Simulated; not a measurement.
**Worked example: the step energy**

An elementary step of C3H4OS, closed shell (C₃H₄OS (C=CC(O)=S) → C₃H₄OS (C=CC(=O)S); H–O broken or loosened, H–S formed or tightened). “Start” and “end” are the PBE0-D4/def2-TZVP structures reached by relaxing down either side of its saddle point, with the molecules still in contact.

Basis: def2-TZVPP and def2-QZVPP; cores frozen in the correlated methods.

Energies in eV:

| quantity | end | start |
| --- | --- | --- |
| Hartree–Fock, triple zeta (X = 3) | -16010.95416 | -16010.84935 |
| Hartree–Fock, quadruple zeta (X = 4) | -16011.48785 | -16011.38142 |
| MP2 correlation, X = 3 | -23.95242 | -24.03243 |
| MP2 correlation, X = 4 | -25.71260 | -25.80984 |
| CCSD(T) correlation, X = 3 | -26.04349 | -26.09528 |

Work out the step energy at the basis limit: extrapolate Hartree–Fock as E(X) = E∞ + A exp(−7.88 √X) and the MP2 correlation as E(X) = E∞ + B X^−2.97 (the exponents that Neese and Valeev fitted for def2-TZVPP and QZVPP), then add CCSD(T) − MP2 in triple zeta.

Each step is linear, so take the differences first (end − start): Hartree–Fock -0.10481 (X = 3) and -0.10643 (X = 4); MP2 correlation 0.08001 and 0.09724; CCSD(T) correlation 0.05179.
Two points give E∞ = E(4) + w [E(4) − E(3)], with w = 1/(exp(7.88 (2 − √3)) − 1) = 0.1377 for Hartree–Fock and w = 1/((4/3)^2.97 − 1) = 0.7407 for the correlation.
Hartree–Fock: -0.10643 + 0.1377 × (-0.00162) = -0.1067 eV.
MP2 correlation: 0.09724 + 0.7407 × 0.01723 = 0.1100 eV.
CCSD(T) − MP2: 0.05179 − 0.08001 = -0.0282 eV.
Sum: -0.1067 + 0.1100 + (-0.0282) = -0.0249 eV, or -0.57 kcal/mol. Plain CCSD(T) in triple zeta gives -0.0530 eV, so the larger basis shifts the result by 0.0281 eV.

The T1 diagnostic stays at or below 0.021. The restricted Hartree–Fock reference is unstable towards an unrestricted one at one or more of these structures.

For scale, one of the runs: CCSD(T)/def2-TZVPP, 222 basis functions, launched by `dft run in.yaml --threads 4 --pin off --events-out ev --progress --plain --max-ram 9574MiB`. Hardware: 4 CPU threads of an Arm Neoverse V1, shared host. Wall time 86 s; peak host memory 3.6 GiB.
